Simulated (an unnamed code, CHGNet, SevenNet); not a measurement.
Chalcopyrite AgGaS2: properties by level of theory

```tsv
level (code)	lattice parameter a (Å)	c axis length (Å)
CHGNet-r²SCAN	5.803	10.193
SevenNet-0	5.774	10.633
SevenNet-l3i5	5.788	10.600
LDA (unnamed code)	5.576	10.432
```

The unnamed code's density-functional and Hartree–Fock values are scalar-relativistic unless marked +SOC, with PAW data made under PBE.

Computed values are for the static lattice.

The unnamed code is a program for electronic structure.
